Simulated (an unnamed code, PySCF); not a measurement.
Reaction (SMILES): CCOC + C (CH4) + O (H2O) -> CC (C2H6) [ethane] + 2 CO (CH4O)
Each molecule is optimised on its own at B3LYP-D3(BJ)/def2-TZVP (unnamed code), one conformer each, not searched for the lowest.

Wanted: bond separation energy (enthalpy at 298 K, with B3LYP-D3(BJ) rigid-rotor harmonic-oscillator terms from PySCF), in kcal/mol. Cores are frozen in the correlated levels unless marked. No spin-orbit coupling. No relativistic terms. CBS(X,Y): correlation extrapolated as X^-3; Hartree-Fock from the larger set. [CCSD(T)-MP2]/basis is that difference in the basis named.

From measured enthalpies of formation at 298 K: 11.4 kcal/mol (CCOC -51.7, G2/97 table; C (CH4) -17.8, ATcT 1.112; CC (C2H6) -20.0, ATcT 1.112; CO (CH4O) -48.0, ATcT 1.112; O (H2O) -57.8, ATcT 1.112). It holds spin-orbit effects, and any other conformers, which the calculations lack, and core correlation, which the frozen-core levels lack. This is an older compilation, not checked against later work.

| level | program | bond separation energy (kcal/mol) | error against measurement |
|---|---|---|---|
| HF/STO-3G | unnamed code | 4.5 | -6.9 |
| HF/aug-cc-pVDZ | unnamed code | 8.4 | -3.0 |
| PBE/def2-TZVPD | unnamed code | 9.8 | -1.6 |
| BLYP-D3(BJ)/def2-TZVPD | unnamed code + dftd3 | 10.3 | -1.1 |
| B3LYP/def2-TZVPD | unnamed code | 9.2 | -2.2 |
| PBE0/def2-TZVP | unnamed code | 9.5 | -1.9 |
| BHLYP-D4/def2-TZVPD | unnamed code + dftd4 | 10.4 | -1.0 |
| r2SCANh-D4/def2-TZVPD | unnamed code + dftd4 | 11.2 | -0.2 |
| HSE06-D3(BJ)/def2-TZVPD | unnamed code + dftd3 | 10.3 | -1.1 |
| HSE06-D4/def2-TZVPD | unnamed code + dftd4 | 10.4 | -1.0 |
| SCS-MP2/6-31G | unnamed code | 9.8 | -1.6 |
| SCS-MP2/aug-cc-pVDZ | unnamed code | 11.0 | -0.4 |
| CCSD(T)/aug-cc-pVDZ | unnamed code | 11.3 | -0.1 |
| RI-MP2/CBS(cc-pVTZ,cc-pVQZ)+[CCSD(T)-MP2]/cc-pVDZ | unnamed code | 11.4 | 0.0 |
| RI-MP2/CBS(cc-pVTZ,cc-pVQZ)+[CCSD(T)-MP2]/cc-pVTZ | unnamed code | 11.3 | -0.1 |
